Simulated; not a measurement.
# CHO+ (triplet): energies up the ladder, part 2 of 2

Aim: energies up the ladder, for CHO+ (triplet), with the cost of each level. Charge +1. Spin multiplicity 3.

Gaussian bases.

## Step 7: Single point, B3LYP-D4/def2-TZVPP

Input file input.yaml:

```yaml
crystal:
  periodic: [false, false, false]
  atoms:
    - { symbol: C, position_ang: [-0.62616567, -0.23139616, 0.15156567] }
    - { symbol: O, position_ang: [0.55235584, 0.13794184, -0.1002438] }
    - { symbol: H, position_ang: [-1.45979017, 0.44460433, -0.14411186] }
magnetization:
  spin_polarized: true
  initial_magnetization: 2
total_charge: 1
basis:
  gaussian: { orbitals: def2-TZVPP }
hamiltonian:
  xc: { name: B3LYP }
  dispersion: d4
```

On the command line:

```sh
$ dft run input.yaml --threads 2 --pin off --max-ram 5120MiB --backend cpu --events-out ev --progress --plain --runs-dir out
```

Log:

```text
Warning: RAYON_NUM_THREADS=2 ignored (pool sized by the plan → 2); use --threads N
Engine: dft, x86_64-unknown-linux-gnu
Functional definition: B3LYP
  parameter a0 = 0.2
  parameter ax = 0.72
  parameter ac = 0.81
  exchange = (1 - a0 - ax)*slater_x + ax*b88_x + a0*exact_x
  correlation = (1 - ac)*vwn_rpa_c + ac*lyp_c
390 factors; their error is unknown
mean field evaluation 1: about -3075.9602 eV, gradient 5.2e1 eV
mean field evaluation 2: about -3020.4518 eV, gradient 1.2e2 eV
mean field evaluation 4: about -3085.3654 eV, gradient 5.5e0 eV
mean field evaluation 8: about -3085.5381 eV, gradient 4.7e-2 eV
mean field evaluation 16: about -3085.5373 eV, gradient 6.4e-5 eV
mean field -3085.53726767 eV, -113.3914031345 hartree, gradient 3.6e-5 eV, S^2 2.002747; 1 other end points of the search recorded, 0 dependent functions left out
reference -3085.53741351 eV, -113.3914084941 hartree; 8, 6 occupied and 68, 70 virtual orbitals, 390 factors
Total energy: -3085.55494120 eV, -113.3920526247 hartree
```

Wall time 0.47 s (2 threads of Intel Xeon 6975P-C (Granite Rapids), shared host); peak memory 0.12 GiB.

## Step 8: Single point, wB97M-V/def2-TZVPP

input.yaml, as its differences from that of step 7:

```diff
@@ -13,3 +13,2 @@
 hamiltonian:
-  xc: { name: B3LYP }
-  dispersion: d4
+  xc: { name: wB97M-V }
```

On the command line:

```sh
$ dft run input.yaml --threads 2 --pin off --max-ram 5120MiB --backend cpu --events-out ev --progress --plain --runs-dir out
```

Log (excerpt; [...] marks lines left out):

```text
Warning: RAYON_NUM_THREADS=2 ignored (pool sized by the plan → 2); use --threads N
[...]
Functional definition: wB97M-V
[...]
  gx(w, u) = 1 - cx + cx01*u + cx10*w
  gss(w, u) = css00 + css04*u^4 + css10*w + css20*w^2 + css43*w^4*u^3
  gos(w, u) = cos00 + cos10*w + (cos20 + cos21*u)*w^2 + (cos60 + cos61*u)*w^6
[...]
      + integral(e_c_pw_mod_opposite_spin*gos(b97_w_opposite, b97_u_opposite)) + vv10(b, c)
390 factors; their error is unknown
87 factors; integrals over basis functions are off by at most 1.5e-5 eV
[...]
mean field -3084.47326107 eV, -113.3523016132 hartree, gradient 2.1e-5 eV, S^2 2.002208; 1 other end points of the search recorded, 0 dependent functions left out
reference -3084.47328687 eV, -113.3523025615 hartree; 8, 6 occupied and 68, 70 virtual orbitals, 390 factors
Total energy: -3084.47328687 eV, -113.3523025615 hartree
```

Wall time 1.9 s (2 threads of Intel Xeon 6975P-C (Granite Rapids), shared host); peak memory 0.19 GiB.

## Step 9: Single point, B2PLYP/def2-TZVPP

input.yaml, as its differences from that of step 8:

```diff
@@ -13,2 +13,2 @@
 hamiltonian:
-  xc: { name: wB97M-V }
+  xc: { name: B2PLYP }
```

On the command line:

```sh
$ dft run input.yaml --threads 2 --pin off --max-ram 5120MiB --backend cpu --events-out ev --progress --plain --runs-dir out
```

Log (excerpt; [...] marks lines left out):

```text
Warning: RAYON_NUM_THREADS=2 ignored (pool sized by the plan → 2); use --threads N
[...]
Functional definition: B2PLYP
[...]
478 factors; integrals over basis functions are off by at most 9.2e-4 eV
[...]
mean field -3080.77202679 eV, -113.2162837621 hartree, gradient 4.6e-6 eV, S^2 2.004397; 2 other end points of the search recorded, 0 dependent functions left out
2 core orbitals not correlated: weight in the atoms' cores, before any rotation towards them, 1.000 or more for the frozen orbitals, at most 0.000 for the correlated occupied ones
reference -3080.77211767 eV, -113.2162871019 hartree; 6, 4 occupied and 68, 70 virtual orbitals, 478 factors
second order -9.48204615 eV of doubles, -0.00000000 eV of singles
Total energy: -3083.33227013 eV, -113.3103709695 hartree
```

Wall time 0.61 s (2 threads of Intel Xeon 6975P-C (Granite Rapids), shared host); peak memory 0.12 GiB.

## Step 10: Single point, LDA/def2-TZVPP

input.yaml, as its differences from that of step 9:

```diff
@@ -13,2 +13,2 @@
 hamiltonian:
-  xc: { name: B2PLYP }
+  xc: lda
```

On the command line:

```sh
$ dft run input.yaml --threads 2 --pin off --max-ram 5120MiB --backend cpu --events-out ev --progress --plain --runs-dir out
```

Log:

```text
Warning: RAYON_NUM_THREADS=2 ignored (pool sized by the plan → 2); use --threads N
[... 1 set-up line as earlier in the session ...]
Functional definition: SPW92
  exchange = slater_x
  correlation = pw_c
390 factors; their error is unknown
mean field evaluation 1: about -3048.5143 eV, gradient 5.9e1 eV
mean field evaluation 2: about -2939.0717 eV, gradient 1.4e2 eV
mean field evaluation 4: about -3059.4963 eV, gradient 1.5e1 eV
mean field evaluation 8: about -3060.3711 eV, gradient 1.7e-1 eV
mean field evaluation 16: about -3060.3623 eV, gradient 9.5e-5 eV
mean field evaluation 32: about -3059.0597 eV, gradient 7.3e0 eV
mean field -3060.36225741 eV, -112.4662385717 hartree, gradient 1.7e-5 eV, S^2 2.001613; 4 other end points of the search recorded, 0 dependent functions left out
reference -3060.36227805 eV, -112.4662393302 hartree; 8, 6 occupied and 68, 70 virtual orbitals, 390 factors
Total energy: -3060.36227805 eV, -112.4662393302 hartree
```

It took 0.36 s on 2 threads of Intel Xeon 6975P-C (Granite Rapids), shared host; peak memory 0.11 GiB.

## Step 11: Single point, PBE0-D4/def2-SVP

input.yaml, as its differences from that of step 10:

```diff
@@ -11,4 +11,5 @@
 basis:
-  gaussian: { orbitals: def2-TZVPP }
+  gaussian: { orbitals: def2-SVP }
 hamiltonian:
-  xc: lda
+  xc: pbe0
+  dispersion: d4
```

On the command line:

```sh
$ dft run input.yaml --threads 2 --pin off --max-ram 5120MiB --backend cpu --events-out ev --progress --plain --runs-dir out
```

Log:

```text
Warning: RAYON_NUM_THREADS=2 ignored (pool sized by the plan → 2); use --threads N
[... 2 set-up lines as earlier in the session ...]
  parameter a = 0.25
[... 2 set-up lines as earlier in the session ...]
  exchange = (1 - a)*pbe_x(kappa = kappa, mu = beta*pi^2/3) + a*exact_x
[... 1 set-up line as earlier in the session ...]
328 factors; integrals over basis functions are off by at most 1.3e-3 eV
mean field evaluation 1: about -3070.6507 eV, gradient 4.3e1 eV
mean field evaluation 2: about -3034.1759 eV, gradient 9.9e1 eV
mean field evaluation 4: about -3078.3472 eV, gradient 3.3e0 eV
mean field evaluation 8: about -3078.4458 eV, gradient 1.6e-1 eV
mean field evaluation 16: about -3078.4466 eV, gradient 1.7e-4 eV
mean field -3078.44663567 eV, -113.1308272149 hartree, gradient 1.2e-5 eV, S^2 2.002289; 1 other end points of the search recorded, 0 dependent functions left out
reference -3078.44664885 eV, -113.1308276993 hartree; 8, 6 occupied and 25, 27 virtual orbitals, 328 factors
Total energy: -3078.45540735 eV, -113.1311495681 hartree
```

Wall time 0.22 s (2 threads of Intel Xeon 6975P-C (Granite Rapids), shared host); peak memory 0.091 GiB.

## Step 12: Single point, PBE-D4/def2-SVP

input.yaml, as its differences from that of step 11:

```diff
@@ -13,3 +13,3 @@
 hamiltonian:
-  xc: pbe0
+  xc: pbe
   dispersion: d4
```

On the command line:

```sh
$ dft run input.yaml --threads 2 --pin off --max-ram 5120MiB --backend cpu --events-out ev --progress --plain --runs-dir out
```

Log (excerpt; [...] marks lines left out):

```text
Warning: RAYON_NUM_THREADS=2 ignored (pool sized by the plan → 2); use --threads N
[... 6 set-up lines as earlier in the session ...]
359 factors; their error is unknown
mean field evaluation 1: about -3067.9756 eV, gradient 5.1e1 eV
mean field evaluation 2: about -2967.2031 eV, gradient 1.4e2 eV
mean field evaluation 4: about -3078.0142 eV, gradient 9.6e0 eV
mean field evaluation 8: about -3078.4229 eV, gradient 1.0e-1 eV
mean field evaluation 16: about -3078.4229 eV, gradient 3.6e-6 eV
mean field evaluation 32: about -3077.8726 eV, gradient 4.6e0 eV
mean field -3078.42290684 eV, -113.1299551963 hartree, gradient 3.9e-6 eV, S^2 2.001816; 4 other end points of the search recorded, 0 dependent functions left out
reference -3078.42292442 eV, -113.1299558423 hartree; 8, 6 occupied and 25, 27 virtual orbitals, 359 factors
Total energy: -3078.43374991 eV, -113.1303536719 hartree
```

Wall time 0.31 s (2 threads of Intel Xeon 6975P-C (Granite Rapids), shared host); peak memory 0.095 GiB.

## Step 13: Single point, CCSD(T)/def2-TZVPP

input.yaml, as its differences from that of step 12:

```diff
@@ -11,5 +11,6 @@
 basis:
-  gaussian: { orbitals: def2-SVP }
-hamiltonian:
-  xc: pbe
-  dispersion: d4
+  gaussian: { orbitals: def2-TZVPP }
+correlation:
+  method: ccsd_t
+scf:
+  omitted_lower_state_checks: [cluster_reference]
```

On the command line:

```sh
$ dft run input.yaml --threads 2 --pin off --max-ram 5120MiB --backend cpu --events-out ev --progress --plain --runs-dir out
```

Log (excerpt; [...] marks lines left out):

```text
Warning: RAYON_NUM_THREADS=2 ignored (pool sized by the plan → 2); use --threads N
[...]
Functional definition: HF
[...]
478 factors; integrals over basis functions are off by at most 9.2e-4 eV
[...]
mean field -3071.17169884 eV, -112.8634782173 hartree, gradient 1.7e-6 eV, S^2 2.007447; 10 other end points of the search recorded, 0 dependent functions left out
2 core orbitals not correlated: weight in the atoms' cores, before any rotation towards them, 1.000 or more for the frozen orbitals, at most 0.000 for the correlated occupied ones
reference -3071.17169884 eV, -112.8634782173 hartree; 6, 4 occupied and 68, 70 virtual orbitals, 478 factors
second order -7.63540687 eV of doubles, -0.00000000 eV of singles
cycle   1  -7.96306594 eV  change   -3.3e-1 eV  update   7.9e-2
[...]
cycle  15  -8.35428324 eV  change   -3.3e-6 eV  update   1.1e-5
perturbative correction -0.34132962 eV, -0.0125436323 hartree
Total energy: -3079.86731170 eV, -113.1830360959 hartree
Checks for a lower state left out: cluster_reference
```

Run time: 1.7 s. Hardware: 2 threads of Intel Xeon 6975P-C (Granite Rapids), shared host; peak memory 0.28 GiB.

## Step 14: Single point, CCSD(T)/def2-QZVPP

input.yaml, as its differences from that of step 13:

```diff
@@ -11,3 +11,3 @@
 basis:
-  gaussian: { orbitals: def2-TZVPP }
+  gaussian: { orbitals: def2-QZVPP.json }
 correlation:
```

On the command line:

```sh
$ dft run input.yaml --threads 2 --pin off --max-ram 5120MiB --backend cpu --events-out ev --progress --plain --runs-dir out
```

Log (excerpt; [...] marks lines left out):

```text
Warning: RAYON_NUM_THREADS=2 ignored (pool sized by the plan → 2); use --threads N
[...]
[... 1 set-up line as earlier in the session ...]
[...]
895 factors; integrals over basis functions are off by at most 1.0e-3 eV
[...]
mean field -3071.30714479 eV, -112.8684557641 hartree, gradient 6.1e-6 eV, S^2 2.007673; 10 other end points of the search recorded, 0 dependent functions left out
2 core orbitals not correlated: weight in the atoms' cores, before any rotation towards them, 1.000 or more for the frozen orbitals, at most 0.000 for the correlated occupied ones
reference -3071.30714479 eV, -112.8684557641 hartree; 6, 4 occupied and 136, 138 virtual orbitals, 895 factors
second order -8.26548729 eV of doubles, -0.00000000 eV of singles
cycle   1  -8.50650889 eV  change   -2.4e-1 eV  update   7.8e-2
[...]
cycle  15  -8.89187673 eV  change    9.9e-7 eV  update   1.2e-5
perturbative correction -0.37712244 eV, -0.0138589939 hartree
Total energy: -3080.57614396 eV, -113.2090852009 hartree
Checks for a lower state left out: cluster_reference
```

Run time: 9.5 s. Hardware: 2 threads of Intel Xeon 6975P-C (Granite Rapids), shared host; peak memory 1.3 GiB.

## Step 15: Extrapolation to the basis-set limit

CCSD(T)/CBS estimate, frozen core: CCSD(T) correlation extrapolated, from def2-TZVPP and def2-QZVPP: mean field -3071.3258 eV, total -3081.0195 eV. The exponents are 7.88 (mean field) and 2.97 (correlation).

## Step 16: The levels compared

```csv
level,C1–O2 (Å),rotational constants (MHz),highest frequency (cm⁻¹),CPU time
PBE0-D4/def2-TZVPP,1.2604,"617610, 40378, 37900",2919,5.2 s
```

Constants are for the commonest isotopes at the equilibrium geometry; times are CPU times of the relaxations.

## Step 17: Total energies

```csv
level,energy (eV),CPU time
PBE-D4/def2-TZVPP,-3082.0572,1 s
r2SCAN-D4/def2-TZVPP,-3084.0707,1.2 s
B3LYP-D4/def2-TZVPP,-3085.5549,0.83 s
wB97M-V/def2-TZVPP,-3084.4733,3.5 s
B2PLYP/def2-TZVPP,-3083.3323,1.1 s
LDA/def2-TZVPP,-3060.3623,0.57 s
PBE0-D4/def2-SVP,-3078.4554,0.37 s
PBE-D4/def2-SVP,-3078.4337,0.53 s
CCSD(T)/def2-TZVPP,-3079.8673,3 s
CCSD(T)/def2-QZVPP,-3080.5761,18 s
CCSD(T)/CBS,-3081.0195,-
```

## Step 18: What came out

This closing draws on all 2 parts.

| quantity | value |
| --- | --- |
| C1–O2 at PBE0-D4/def2-TZVPP | 1.260 Å |
| frequencies at PBE0-D4/def2-TZVPP | 962 to 2919 cm⁻¹ |
| energy at CCSD(T)/CBS | -3081.020 eV |

In words: No mode is imaginary, so the geometry is a minimum. These totals serve in differences with atoms or fragments at the same level; alone they don't rank the methods.
